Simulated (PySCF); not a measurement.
Compound: C4H9N2 (doublet state).
Z-matrix (Å and degrees, GFN2-xTB geometry), rows numbered from 1:
```
C 
N   1  1.4222
C   2  1.3037  1  119.06
C   3  1.3921  2  120.27  1  -179.98
C   4  1.4897  3  123.59  2   177.05
N   4  1.3697  3  118.18  2    -5.97
H   1  1.0939  2  108.85  3   123.94
H   1  1.1004  2  113.84  3     2.05
H   1  1.0942  2  108.86  3  -119.52
H   3  1.0972  2  121.89  1    -0.83
H   5  1.0860  4  110.58  3    -1.81
H   5  1.0912  4  110.58  3   118.61
H   5  1.0920  4  110.74  3  -122.28
H   6  1.0067  4  118.88  3   154.88
H   6  1.0102  4  112.68  3    11.12
```

The hyperfine couplings belong to this conformer and change with its torsions.

Identity: `C(=N\C)/[C](N)C` [radical].

Level of theory: UKS B3LYP, pcH-1 on C H N, non-relativistic, mean-field spin-orbit, GIAO (PySCF 2.14.0). One conformer (not necessarily the lowest) at the GFN2-xTB geometry, without solvent, vibrations or thermal averaging. A GFN2-xTB geometry isn't a minimum of the functional, and hyperfine couplings can be far from their values at a DFT geometry. The SCF solution wasn't tested for stability.

Question: Predict the first-order ENDOR lines of C4, C3, C5, C1, N2, N6, H7/H8/H9, H11/H12/H13, H10 and H14/H15 under fast tumbling at B = 333.2 mT (X band).

Answer: ν± = |νn ± a/2|, one line for each electron-spin manifold; νn = |g_N| × 7.62259 MHz/T × B.

```csv
nuclei,isotope,g_N,νn (MHz),a_iso (MHz),lower line (MHz),upper line (MHz)
C4,13C,1.4048,3.57,37.30,15.08,22.22
C3,13C,1.4048,3.57,-35.57,14.22,21.35
C5,13C,1.4048,3.57,-18.99,5.93,13.07
C1,13C,1.4048,3.57,-18.62,5.74,12.88
N2,14N,0.4038,1.03,19.39,8.67,10.72
N6,14N,0.4038,1.03,13.03,5.49,7.54
H7/H8/H9,1H,5.5857,14.19,39.82,5.72,34.10
H11/H12/H13,1H,5.5857,14.19,37.40,4.51,32.89
H10,1H,5.5857,14.19,1.46,13.46,14.92
H14/H15,1H,5.5857,14.19,0.93,13.72,14.65
```

The rows for 13C, of low natural abundance, apply to labelled samples.

Question: Which pairs are centred on the nuclear Larmor frequency, and which on half the coupling?

Answer: Centred on νn, since |a| < 2νn: H10 and H14/H15. Centred on |a|/2 and split by 2νn: C4, C3, C5, C1, N2, N6, H7/H8/H9 and H11/H12/H13.

Question: At what field would the lower line of C5 fall to zero frequency?

Answer: Where νn = |a|/2, that is B = 9.50 MHz/(1.4048 × 7.62259 MHz/T) = 887 mT, as far as first order holds there.

Nuclei that the bonding pattern makes equivalent are averaged, as if the motion that swaps them (rotation, inversion, ring flip) were fast. The three 1H nuclei of mean +39.8 MHz run from 0.6 to 63.6 MHz in the frozen geometry. The three 1H nuclei of mean +37.4 MHz run from 1.2 to 58.4 MHz in the frozen geometry. The 1H value of +0.9 MHz is a mean of couplings from -5.3 to 7.2 MHz in this one geometry, not an average over conformers.

The run took 42 s wall (grids of density and orbitals included) on Arm Neoverse V1, one thread, no GPU, shared host with 64 logical CPUs at a one-minute load of 26, and the process peaked at 0.85 GiB of memory.
